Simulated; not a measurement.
The gradient vanishes at this geometry of ammonia.

```xyz
4

N      0.0055    -0.0032     0.2817
H     -0.5813    -0.7394    -0.0910
H     -0.3533     0.8730    -0.0772
H      0.9290    -0.1305    -0.1135
```
Charge 0, spin multiplicity 1.

Q: A frequency calculation with PBE0/def2-TZVP, unrestricted as run follows. What does it show?

A: Minimum. Harmonic wavenumbers (cm⁻¹): 1031, 1670, 1670, 3502, 3631, 3632. No other multiplicity that converged ends lower. At this point <S²> = 0.00.
